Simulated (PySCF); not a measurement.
Species: C₅H₈O.
Cartesian coordinates in Å at the PBE0-D3(BJ)/def2-SVP level; atoms count from 1:
```
atom  x, y, z in Å
C1    -1.759   -0.201    0.211
C2    -0.564    0.740    0.165
O3    -0.305    1.314    1.420
C4     0.672    0.044   -0.398
C5     1.557   -0.783    0.488
C6     2.031    0.373    0.128
H7    -1.997   -0.597   -0.789
H8    -1.545   -1.059    0.871
H9    -2.646    0.319    0.602
H10   -0.805    1.588   -0.502
H11    0.147    0.649    1.954
H12    0.557   -0.245   -1.457
H13    1.693   -1.725    1.015
H14    2.842    1.098    0.139
```

The calculation used PySCF 2.14.0, PBE0-D3(BJ)/def2-SVP geometry optimisation, gas phase.

Masses are those of the commonest isotopes; rigid-rotor values at the optimised geometry. The values belong to one conformer with, in the numbering `[CH3:1][C@@H:2]([OH:3])[CH:4]1[CH:5]=[CH:6]1`, C1–C2–O3–H 78°, C1–C2–C4–C5 -84°.

What are A, B and C (cm⁻¹)?

Ia = 77.76, Ib = 175.26, Ic = 207.12 u·Å²; 505379 MHz·u·Å²/I gives 6499, 2884 and 2440 MHz, that is A = 0.21680, B = 0.09619, C = 0.08139 cm⁻¹.

Classify the top.

An asymmetric top; Ray's κ = -0.781.

What does the inertial defect say?

Not planar: Δ = Ic − Ia − Ib = -45.90 u·Å². For a rigid frame Δ = −2 Σ m c², so Σ m c² = 22.95 u·Å² lies off the ab plane: 9.71 from hydrogen and 13.24 from heavier atoms. The atom farthest from that plane is 1.67 Å away.

Give the other two planar moments, Paa and Pbb, and the rms extents of the mass along the axes.

Paa = Σ m a² = (Ib + Ic − Ia)/2 = 152.31 and Pbb = Σ m b² = (Ia + Ic − Ib)/2 = 54.81 u·Å². With the mass M = 84.06 u, the rms extents √(P/M) along a, b and c are 1.35, 0.81, 0.52 Å.

List the rotational levels J(Ka,Kc) to J = 5 (cm⁻¹).

Above 0(0,0):
J = 1: 1(0,1) 0.1776, 1(1,1) 0.2982, 1(1,0) 0.3130
J = 2: 2(0,2) 0.5315, 2(1,2) 0.6386, 2(1,1) 0.6829, 2(2,1) 1.0448, 2(2,0) 1.0461
J = 3: 3(0,3) 1.0591, 3(1,3) 1.1483, 3(1,2) 1.2370, 3(2,2) 1.5775, 3(2,1) 1.5839, 3(3,1) 2.2183, 3(3,0) 2.2184
J = 4: 4(0,4) 1.7572, 4(1,4) 1.8267, 4(1,3) 1.9742, 4(2,3) 2.2868, 4(2,2) 2.3054, 4(3,2) 2.9310, 4(3,1) 2.9315, 4(4,1) 3.8249, 4(4,0) 3.8249
J = 5: 5(0,5) 2.6220, 5(1,5) 2.6727, 5(1,4) 2.8927, 5(2,4) 3.1719, 5(2,3) 3.2136, 5(3,3) 3.8226, 5(3,2) 3.8245, 5(4,2) 4.7157, 5(4,1) 4.7157, 5(5,1) 5.8651, 5(5,0) 5.8651
Those of J = 1 are B + C, A + C and A + B.

Which types of transition are allowed, and where do some lines up to J = 4 fall?

The dipole components are |μa| = 1.19 D, |μb| = 1.11 D, |μc| = 0.62 D. The squared components, which scale the intensities, stand as 1.00 : 0.87 : 0.27 (a : b : c). Some lines, for components of 0.1 D or more:

```
type  branch         J(Ka,Kc)    MHz  lower level (cm⁻¹)
   a       Q  4(2,2) ← 4(2,3)    557               2.287
   a       Q  2(1,1) ← 2(1,2)   1331               0.639
   c       Q  2(1,2) ← 2(0,2)   3211               0.531
   b       Q  2(1,1) ← 2(0,2)   4541               0.531
   b       Q  3(1,2) ← 3(0,3)   5333               1.059
   b       R  3(1,2) ← 2(2,1)   5764               1.045
   b       R  2(0,2) ← 1(1,1)   6993               0.298
   b       R  1(1,1) ← 0(0,0)   8940               0.000
   c       R  1(1,0) ← 0(0,0)   9383               0.000
   a       R  2(1,2) ← 1(1,1)  10204               0.298
   c       Q  3(2,2) ← 3(1,2)  10207               1.237
   b       Q  3(2,1) ← 3(1,2)  10397               1.237
   b       R  4(1,3) ← 3(2,2)  11892               1.578
   a       R  3(0,3) ← 2(0,2)  15820               0.531
   b       R  3(1,3) ← 2(0,2)  18493               0.531
   c       Q  3(3,1) ← 3(2,1)  19021               1.584
   a       R  4(0,4) ← 3(0,3)  20927               1.059
   a       R  4(3,1) ← 3(3,0)  21378               2.218
   c       R  2(2,1) ← 1(1,1)  22382               0.298
   b       Q  4(4,0) ← 4(3,1)  26785               2.931
   b       Q  4(4,1) ← 4(3,2)  26799               2.931
   c       R  3(2,1) ← 2(1,1)  27009               0.683
   c       R  4(1,3) ← 3(0,3)  27432               1.059
   b       R  4(2,3) ← 3(1,2)  31472               1.237
   c       R  4(2,2) ← 3(1,2)  32029               1.237
   c       R  3(3,1) ← 2(2,1)  35182               1.045
   b       R  4(3,2) ← 3(2,1)  40387               1.584
```

Estimate the classical rotational partition function at 10 K, 25 K and 50 K.

Point group C1, symmetry number σ = 1; q = (√π/σ)·√((kT/h)³/(ABC)), k/h = 20836.6 MHz/K: 788 at 10 K, 3120 at 25 K, 8810 at 50 K.

Stationary, but not proved a minimum. Zero-point vibration and centrifugal distortion are left out. A rigid rotor knows nothing of internal rotation, which can split or shift real lines.

Cost: the PBE0-D3(BJ)/def2-SVP geometry optimisation behind this (14 atoms in its input) took 46 s (wall time) on one thread of Arm Neoverse N1, with a peak memory of 0.55 GiB. The host was shared with other jobs.
